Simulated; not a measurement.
# C2F2 (SMILES FC#CF) at 6 levels

Aim: a comparison of 6 runs (HF/def2-SVP, B3LYP/6-31G*, PBE/6-31G**, B3LYP/def2-TZVP, MRCISD+Q(relaxed)(2,2)/def2-SVP) of C2F2. 

The results are computed with an electronic-structure code.

## 1. The structure to begin with

The species is C2F2 (4 atoms), meant as a singlet with charge 0. SMILES: `FC#CF`. The shape is that of a PBE0-D4/def2-TZVP optimisation.

Bond lengths: F1–C2 1.277 Å, C2–C3 1.184 Å, C3–F4 1.277 Å. Angles: F1–C2–C3 180.0°, C2–C3–F4 180.0°.

## 2. Energy and forces at HF/def2-SVP (run 1)

in.yaml reads:

```yaml
crystal:
  periodic: [false, false, false]
  atoms:
    - {symbol: F, position_ang: [-0.136400, 0.128000, 1.852800]}
    - {symbol: C, position_ang: [-0.033700, 0.030200, 0.583200]}
    - {symbol: C, position_ang: [0.061400, -0.060400, -0.593400]}
    - {symbol: F, position_ang: [0.164100, -0.158200, -1.863000]}
basis:
  gaussian: {orbitals: def2-SVP}
accuracy: high
hamiltonian: {xc: hf}
output: {forces: true, orbitals: {seedname: orbitals}}
```

Launch:

```bash
$ dft run in.yaml --threads 1 --pin off --max-ram 2610MiB --events-out events.jsonl --progress --plain --runs-dir runs
```

The log of the run:

```text
Warning: RAYON_NUM_THREADS=1 ignored (pool sized by the plan → 1); use --threads N
Functional definition: HF
  name "HF"
  exchange = exact_x
  correlation = 0
1079 factors; integrals over basis functions are off by at most 3.2e-9 eV
mean field evaluation 1: about -7461.6340 eV, gradient 2.1e1 eV
mean field evaluation 2: about -7461.6465 eV, gradient 2.2e1 eV
mean field evaluation 4: about -7462.5448 eV, gradient 2.2e0 eV
mean field evaluation 8: about -7462.5540 eV, gradient 2.6e-5 eV
mean field -7462.55404102 eV, -274.2438027066 hartree, gradient 1.3e-8 eV, S^2 0.000000; 0 other end points of the search recorded, 0 dependent functions left out
the calculation of the forces begins
reference -7462.55404102 eV, -274.2438027066 hartree; 15, 15 occupied and 41, 41 virtual orbitals, 1079 factors
Total energy: -7462.55404102 eV, -274.2438027066 hartree
Atom 0 at    -0.136400     0.128000     1.852800 Å, force     0.048775    -0.046416    -0.602155 eV/Å
Atom 1 at    -0.033700     0.030200     0.583200 Å, force     0.099780    -0.095179    -1.237562 eV/Å
Atom 2 at     0.061400    -0.060400    -0.593400 Å, force    -0.099780     0.095179     1.237562 eV/Å
Atom 3 at     0.164100    -0.158200    -1.863000 Å, force    -0.048775     0.046416     0.602155 eV/Å
Dipole moment:    -0.000000     0.000000     0.000000 e Å
```

It took 1.1 s on 1 thread of Arm Neoverse V1, shared host; peak memory 0.1 GiB.

## 3. Energy and gradient at B3LYP/6-31G(d) (spherical functions) (run 2)

job.yaml reads:

```yaml
crystal:
  periodic: [false, false, false]
  atoms:
    - {symbol: F, position_ang: [-0.136400, 0.128000, 1.852800]}
    - {symbol: C, position_ang: [-0.033700, 0.030200, 0.583200]}
    - {symbol: C, position_ang: [0.061400, -0.060400, -0.593400]}
    - {symbol: F, position_ang: [0.164100, -0.158200, -1.863000]}
basis:
  gaussian: {orbitals: 6-31G_st_-spherical.json}
accuracy: high
output: {forces: true, orbitals: {seedname: orbitals}}
hamiltonian: {xc: {name: B3LYP}}
```

The basis set 6-31G* is read from a file made from the Basis Set Exchange's data (not shown).

Launch:

```bash
$ dft run job.yaml --threads 1 --pin off --max-ram 2610MiB --events-out events.jsonl --progress --plain --runs-dir runs
```

The log of the run, cut to the lines that bear on the results:

```text
Warning: RAYON_NUM_THREADS=1 ignored (pool sized by the plan → 1); use --threads N
Functional definition: B3LYP
  name "B3LYP"
[...]
1077 factors; integrals over basis functions are off by at most 3.4e-9 eV
[...]
mean field -7503.08488126 eV, -275.7332836128 hartree, gradient 3.1e-8 eV, S^2 0.000000; 0 other end points of the search recorded, 0 dependent functions left out
[...]
reference -7503.08490252 eV, -275.7332843939 hartree; 15, 15 occupied and 41, 41 virtual orbitals, 1077 factors
Total energy: -7503.08490252 eV, -275.7332843939 hartree
Atom 0 at    -0.136400     0.128000     1.852800 Å, force    -0.072552     0.069106     0.897283 eV/Å
Atom 1 at    -0.033700     0.030200     0.583200 Å, force    -0.014813     0.014094     0.182819 eV/Å
Atom 2 at     0.061400    -0.060400    -0.593400 Å, force     0.014813    -0.014094    -0.182819 eV/Å
Atom 3 at     0.164100    -0.158200    -1.863000 Å, force     0.072552    -0.069106    -0.897283 eV/Å
Dipole moment:     0.000000    -0.000000    -0.000000 e Å
```

Run time: 3.3 s. Hardware: 1 thread of Arm Neoverse V1, shared host; peak memory 0.13 GiB.

Runs 3 to 4 aren't shown in full; the table further down has their settings and results.

## 4. Energy and gradient at B3LYP/def2-TZVP (run 5)

in.yaml reads:

```yaml
basis:
  gaussian:
    orbitals: def2-TZVP
crystal:
  periodic: [false, false, false]
  atoms:
    - symbol: F
      position_ang: [-0.136400, 0.128000, 1.852800]
    - symbol: C
      position_ang: [-0.033700, 0.030200, 0.583200]
    - symbol: C
      position_ang: [0.061400, -0.060400, -0.593400]
    - symbol: F
      position_ang: [0.164100, -0.158200, -1.863000]
total_charge: 0
hamiltonian:
  xc: {name: B3LYP}
accuracy: high
output: {forces: true, orbitals: {seedname: orbitals}}
```

Launch:

```bash
$ dft run in.yaml --threads 1 --pin off --max-ram 2610MiB --events-out events.jsonl --progress --plain --runs-dir runs
```

The log of the run, cut to the lines that bear on the results:

```text
Warning: RAYON_NUM_THREADS=1 ignored (pool sized by the plan → 1); use --threads N
[... 2 set-up lines as earlier in the session ...]
[...]
1851 factors; integrals over basis functions are off by at most 2.8e-8 eV
[...]
mean field -7506.79871720 eV, -275.8697645660 hartree, gradient 2.6e-8 eV, S^2 0.000000; 0 other end points of the search recorded, 0 dependent functions left out
[...]
reference -7506.79874468 eV, -275.8697655759 hartree; 15, 15 occupied and 109, 109 virtual orbitals, 1851 factors
Total energy: -7506.79874468 eV, -275.8697655759 hartree
Atom 0 at    -0.136400     0.128000     1.852800 Å, force    -0.034732     0.033091     0.429779 eV/Å
Atom 1 at    -0.033700     0.030200     0.583200 Å, force     0.030650    -0.029238    -0.380189 eV/Å
Atom 2 at     0.061400    -0.060400    -0.593400 Å, force    -0.030650     0.029238     0.380189 eV/Å
Atom 3 at     0.164100    -0.158200    -1.863000 Å, force     0.034732    -0.033091    -0.429779 eV/Å
Dipole moment:     0.000000    -0.000000    -0.000000 e Å
```

Run time: 9.9 s. Hardware: 1 thread of Arm Neoverse V1, shared host; peak memory 0.31 GiB.

## 5. The energy at MRCISD+Q(relaxed)(2,2)/def2-SVP (run 6)

in.yaml reads:

```yaml
crystal:
  periodic: [false, false, false]
  atoms:
    - symbol: F
      position_ang: [-0.136400, 0.128000, 1.852800]
    - symbol: C
      position_ang: [-0.033700, 0.030200, 0.583200]
    - symbol: C
      position_ang: [0.061400, -0.060400, -0.593400]
    - symbol: F
      position_ang: [0.164100, -0.158200, -1.863000]
basis:
  gaussian:
    orbitals: def2-SVP.json
correlation:
  method: fic_mrcisd_q_relaxed
  active_space: {window: {electrons: 2, orbitals: 2}}
```

The basis set def2-SVP is read from a file made from the Basis Set Exchange's data (not shown).

Launch:

```bash
$ dft run in.yaml --threads 1 --pin off --max-ram 2610MiB --events-out events.jsonl --progress --plain --runs-dir runs
```

The log of the run, cut to the lines that bear on the results:

```text
Warning: RAYON_NUM_THREADS=1 ignored (pool sized by the plan → 1); use --threads N
[... 2 set-up lines as earlier in the session ...]
[...]
550 factors; integrals over basis functions are off by at most 7.2e-4 eV
[...]
mean field -7462.55396960 eV, -274.2438000822 hartree, gradient 7.6e-7 eV, S^2 0.000000; 0 other end points of the search recorded, 0 dependent functions left out
reference -7462.55396960 eV, -274.2438000822 hartree; 15, 15 occupied and 41, 41 virtual orbitals, 550 factors
state -7463.16103322 eV, -274.2661092588 hartree
contracted CI cycle   1: correlation 0.00000000 eV, 0.0000000000 hartree, residual 4.57e1 eV
contracted CI cycle   2: correlation -14.09968617 eV, -0.5181539098 hartree, residual 6.40e0 eV
contracted CI cycle   3: correlation -14.48081589 eV, -0.5321601684 hartree, residual 1.66e0 eV
contracted CI cycle   4: correlation -14.50909641 eV, -0.5331994585 hartree, residual 4.71e-1 eV
contracted CI cycle   5: correlation -14.51159380 eV, -0.5332912358 hartree, residual 1.31e-1 eV
contracted CI cycle   6: correlation -14.51179562 eV, -0.5332986524 hartree, residual 4.14e-2 eV
contracted CI cycle   7: correlation -14.51181630 eV, -0.5332994125 hartree, residual 1.24e-2 eV
contracted CI cycle   8: correlation -14.51181800 eV, -0.5332994750 hartree, residual 3.58e-3 eV
contracted CI cycle   9: correlation -14.51181815 eV, -0.5332994804 hartree, residual 1.07e-3 eV
state -7463.16103322 eV, -274.2661092588 hartree; corrected -7479.49274681 eV, -274.8662886630 hartree
Total energy: -7479.49274681 eV, -274.8662886630 hartree
```

Run time: 4.5 s. Hardware: 1 thread of Arm Neoverse V1, shared host; peak memory 0.12 GiB.

## 6. All runs side by side

| run | level | Cartesian functions | task | accuracy | energy (Eh) | dipole moment (D) | HOMO energy (eV) | LUMO energy (eV) | wall time |
| --- | --- | --- | --- | --- | --- | --- | --- | --- | --- |
| 1 | HF/def2-SVP | no | gradient | high | -274.243803 | 0.00 | -11.67 | 6.30 | 1.1 s |
| 2 | B3LYP/6-31G* (spherical functions) | no | gradient | high | -275.733284 | 0.00 | -7.51 | 1.48 | 3.3 s |
| 3 | PBE/6-31G** (spherical functions) | no | gradient | high | -275.458605 | 0.00 | -6.25 | 0.45 | 2.9 s |
| 4 | B3LYP/6-31G* (Cartesian functions) | yes | gradient | high | -275.736067 | 0.00 | -7.51 | 1.46 | 3.3 s |
| 5 | B3LYP/def2-TZVP | no | gradient | high | -275.869766 | 0.00 | -7.98 | 0.55 | 9.9 s |
| 6 | MRCISD+Q(relaxed)(2,2)/def2-SVP | no | energy | medium | -274.866289 | – | – | – | 4.5 s |

## 7. Outcome

```
           quantity          value
run 6: total energy  -274.86629 Eh
```

**Reading.** Among the like runs compared (one geometry, species and surroundings), the HOMO–LUMO gap runs from 6.70 eV (PBE/6-31G**) to 17.98 eV (HF/def2-SVP). The two ends differ in method and basis. Totals of different functionals can't be ranked against each other. All runs together took 25 s, the longest 9.9 s.
